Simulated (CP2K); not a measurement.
# C3H4O (methylketene): PBE/DZVP-MOLOPT-SR-GTH (core potential)

What is the vertical ionisation energy of C3H4O (methylketene) at PBE/DZVP-MOLOPT-SR-GTH (core potential)? 

The calculation is run with CP2K 2026.2.

## 1. Starting point

The species is C3H4O (8 atoms), meant as a singlet with charge 0. As SMILES, `CC=C=O`. The shape is that of a PBE0-D4/def2-TZVP optimisation.

Bond lengths: C1–C2 1.502 Å, C2–C3 1.308 Å, C3–O4 1.160 Å, C1–H5 1.093 Å, C1–H6 1.093 Å, C1–H7 1.090 Å, C2–H8 1.084 Å. Angles: C1–C2–C3 123.5°, C2–C3–O4 179.9°, C1–C2–H8 121.0°, C3–C2–H8 115.6°, C2–C1–H5 111.1°, C2–C1–H6 111.1°, C2–C1–H7 111.3°, H5–C1–H6 107.9°, H5–C1–H7 107.7°, H6–C1–H7 107.7°.

## 2. The energy at PBE/DZVP-MOLOPT-SR-GTH (core potential)

File calc.inp:

```
&GLOBAL
  PROJECT_NAME calc
  RUN_TYPE ENERGY
  PRINT_LEVEL MEDIUM
&END GLOBAL

&FORCE_EVAL
  METHOD QS
  &DFT
    BASIS_SET_FILE_NAME BASIS_MOLOPT
    POTENTIAL_FILE_NAME GTH_POTENTIALS
    &QS
      METHOD GPW
      EPS_DEFAULT 1.0E-10
    &END QS
    &MGRID
      CUTOFF 400
      REL_CUTOFF 50
      NGRIDS 4
    &END MGRID
    &POISSON
      PERIODIC NONE
      POISSON_SOLVER MULTIPOLE
    &END POISSON
    &SCF
      SCF_GUESS ATOMIC
      EPS_SCF 1.0E-06
      MAX_SCF 150
      ADDED_MOS 10
      &DIAGONALIZATION
        ALGORITHM STANDARD
      &END DIAGONALIZATION
      &MIXING
        METHOD BROYDEN_MIXING
        ALPHA 0.2
        NBUFFER 4
      &END MIXING
    &END SCF
    &XC
      &XC_FUNCTIONAL PBE
      &END XC_FUNCTIONAL
    &END XC
    &PRINT
      &MOMENTS
        PERIODIC F
        REFERENCE COM
        MAX_MOMENT 1
      &END MOMENTS
      &MO ON
        ENERGIES T
        OCCUPATION_NUMBERS T
        NDIGITS 6
        &EACH
          QS_SCF 0
        &END EACH
        ADD_LAST NUMERIC
      &END MO
      &HIRSHFELD OFF
      &END HIRSHFELD
    &END PRINT
  &END DFT
  &SUBSYS
    &CELL
      ABC 10.5 9.8 8.7
      PERIODIC NONE
    &END CELL
    &COORD
      C     -0.527260     0.797080    -0.183660
      C     -0.086970    -0.563690     0.274760
      C      1.122630    -1.027770     0.097370
      O      2.196540    -1.437400    -0.061070
      H     -1.351730     0.723880    -0.897750
      H     -0.866500     1.405090     0.659100
      H      0.287360     1.332930    -0.671970
      H     -0.774070    -1.230150     0.783200
    &END COORD
    &TOPOLOGY
      &CENTER_COORDINATES
      &END CENTER_COORDINATES
    &END TOPOLOGY
    &KIND C
      BASIS_SET DZVP-MOLOPT-SR-GTH-q4
      POTENTIAL GTH-PBE-q4
    &END KIND
    &KIND O
      BASIS_SET DZVP-MOLOPT-SR-GTH-q6
      POTENTIAL GTH-PBE-q6
    &END KIND
    &KIND H
      BASIS_SET DZVP-MOLOPT-SR-GTH-q1
      POTENTIAL GTH-PBE-q1
    &END KIND
  &END SUBSYS
&END FORCE_EVAL
```

Launch:

```bash
$ OMP_NUM_THREADS=1 cp2k.psmp -i calc.inp > calc.out 2>&1
```

The program printed:

```text
CP2K| version string:                                       CP2K version 2026.2
[...]
 GLOBAL| Method name                                                        CP2K
[...]
 GLOBAL| Run type                                                         ENERGY
[...]
 DFT| Spin restricted Kohn-Sham (RKS) calculation                            RKS
 DFT| Multiplicity                                                             1
[...]
 DFT| Charge                                                                   0
[...]
 FUNCTIONAL| PBE:
 QS| Method:                                                                 GPW
[...]
 QS| Density cutoff [a.u.]:                                                200.0
[...]
 QS| Relative density cutoff [a.u.]:                                        25.0
[...]
                             - Atoms:                                          8
[...]
                             - Spherical basis functions:                     72
[...]
 Number of electrons:                                                         22
[...]
     1 NoMix/Diag. 0.20E+00    0.8     0.96713969       -34.6277136012 -3.46E+01
[...]
    25 Broy./Diag. 0.20E+00    1.0     0.00000047       -35.4270281075 -4.62E-07
  *** SCF run converged in    25 steps ***
[...]
  Overlap energy of the core charge distribution:               0.00000450665494
  Self energy of the core charge distribution:                -87.17312669477207
  Core Hamiltonian energy:                                     26.37015656089475
  Hartree energy:                                              35.49245386770047
  Exchange-correlation energy:                                -10.11651634801763
  Total energy:                                               -35.42702810753956
[...]
                     Mulliken Population Analysis
 #  Atom  Element  Kind  Atomic population                           Net charge
       1     C        1          4.281472                             -0.281472
       2     C        1          4.127734                             -0.127734
       3     C        1          3.674218                              0.325782
       4     O        2          6.249202                             -0.249202
       5     H        3          0.911951                              0.088049
       6     H        3          0.911981                              0.088019
       7     H        3          0.914186                              0.085814
       8     H        3          0.929255                              0.070745
 # Total charge                             22.000000                 -0.000000
[...]
  Dipole moment [Debye]
    X= -0.1619057E+01 Y=  0.8348963E+00 Z=  0.1456945E+00  Total=      1.8274635
 ENERGY| Total FORCE_EVAL ( QS ) energy [hartree]            -35.427028107539556
[...]
```

It took 24 s on 1 thread of Arm Neoverse V2, shared host; peak memory 1 GiB.

## 3. The doublet cation at the same level

File qs.inp:

```
&FORCE_EVAL
   METHOD QS
   &DFT
      BASIS_SET_FILE_NAME BASIS_MOLOPT
      POTENTIAL_FILE_NAME GTH_POTENTIALS
      CHARGE 1
      MULTIPLICITY 2
      LSD T
      &QS
         METHOD GPW
         EPS_DEFAULT 1.0E-10
      &END
      &MGRID
         CUTOFF 400
         REL_CUTOFF 50
         NGRIDS 4
      &END
      &POISSON
         PERIODIC NONE
         POISSON_SOLVER MULTIPOLE
      &END
      &SCF
         SCF_GUESS ATOMIC
         EPS_SCF 1.0E-06
         MAX_SCF 50
         &OT
            MINIMIZER CG
            PRECONDITIONER FULL_SINGLE_INVERSE
         &END
         &OUTER_SCF
            EPS_SCF 1.0E-06
            MAX_SCF 10
         &END
      &END
      &XC
         &XC_FUNCTIONAL PBE
         &END
      &END
      &PRINT
         &MOMENTS
            PERIODIC F
            REFERENCE COM
            MAX_MOMENT 1
         &END
         &MO_CUBES
            NLUMO 5
            NHOMO -1
            WRITE_CUBE F
         &END
         &HIRSHFELD OFF
         &END
      &END
   &END
   &SUBSYS
      &CELL
         ABC 10.5 9.8 8.7
         PERIODIC NONE
      &END
      &COORD
         C      4.300335     5.713235     4.223615
         C      4.740625     4.352465     4.682035
         C      5.950225     3.888385     4.504645
         O      7.024135     3.478755     4.346205
         H      3.475865     5.640035     3.509525
         H      3.961095     6.321245     5.066375
         H      5.114955     6.249085     3.735305
         H      4.053525     3.686005     5.190475
      &END
      &KIND C
         BASIS_SET DZVP-MOLOPT-SR-GTH-q4
         POTENTIAL GTH-PBE-q4
      &END
      &KIND O
         BASIS_SET DZVP-MOLOPT-SR-GTH-q6
         POTENTIAL GTH-PBE-q6
      &END
      &KIND H
         BASIS_SET DZVP-MOLOPT-SR-GTH-q1
         POTENTIAL GTH-PBE-q1
      &END
   &END
&END

&GLOBAL
   PROJECT qs
   RUN_TYPE ENERGY
   PRINT_LEVEL MEDIUM
&END
```

Launch:

```bash
$ OMP_NUM_THREADS=1 cp2k.psmp -i qs.inp > qs.out 2>&1
```

The program printed, cut to the lines that bear on the results:

```text
CP2K| version string:                                       CP2K version 2026.2
[...]
 GLOBAL| Method name                                                        CP2K
[...]
 GLOBAL| Run type                                                         ENERGY
[...]
 DFT| Spin unrestricted (spin-polarized) Kohn-Sham calculation               UKS
 DFT| Multiplicity                                                             2
[...]
 DFT| Charge                                                                   1
[...]
 FUNCTIONAL| PBE:
 QS| Method:                                                                 GPW
[...]
 QS| Density cutoff [a.u.]:                                                200.0
[...]
 QS| Relative density cutoff [a.u.]:                                        25.0
[...]
                             - Atoms:                                          8
[...]
                             - Spherical basis functions:                     72
[...]
 Number of electrons:                                                         11
[...]
     1 OT CG       0.80E-01    1.4     0.09991711       -32.9483138113 -3.29E+01
[...]
    36 OT CG       0.23E+00    1.5     0.00000062       -35.0998443726 -1.80E-10
  *** SCF run converged in    36 steps ***
[...]
  Overlap energy of the core charge distribution:               0.00000450665494
  Self energy of the core charge distribution:                -87.17312669477207
  Core Hamiltonian energy:                                     25.89902051998125
  Hartree energy:                                              35.92744321860323
  Exchange-correlation energy:                                 -9.75318592302779
  Total energy:                                               -35.09984437256045
[...]
                     Mulliken Population Analysis
 #  Atom  Element  Kind  Atomic population (alpha,beta) Net charge  Spin moment
       1     C        1         2.079172     2.069953    -0.149125     0.009219
       2     C        1         2.241036     1.658516     0.100448     0.582519
       3     C        1         1.781322     1.703048     0.515629     0.078274
       4     O        2         3.121904     2.858312     0.019784     0.263593
[...]
  Dipole moment [Debye]
    X= -0.2754189E+01 Y=  0.9825263E+00 Z=  0.4400432E+00  Total=      2.9571188
[...]
 HOMO - LUMO gap [eV] :    3.330546
 ENERGY| Total FORCE_EVAL ( QS ) energy [hartree]            -35.099844372560447
[...]
```

Run time: 86 s. Hardware: 1 thread of Arm Neoverse V2, shared host; peak memory 0.89 GiB.

## 4. Outcome

Level: PBE/DZVP-MOLOPT-SR-GTH (core potential).

```
                                          quantity         value
                       singlet C3H4O: total energy  -35.42703 Eh
                      singlet C3H4O: dipole moment        1.83 D
                        singlet C3H4O: HOMO energy      -5.31 eV
                        singlet C3H4O: LUMO energy      -1.81 eV
                      singlet C3H4O: HOMO–LUMO gap       3.50 eV
                      doublet cation: total energy  -35.09984 Eh
doublet cation: HOMO energy (highest over α and β)     -13.87 eV
 doublet cation: LUMO energy (lowest over α and β)     -12.43 eV
                              doublet cation: ⟨S²⟩         0.754
vertical ionisation energy (to the doublet cation)      8.903 eV
```

The vertical ionisation energy comes to 8.90 eV (205 kcal/mol). −ε(HOMO) before ionisation, 5.31 eV, is 3.59 eV below this ionisation energy.
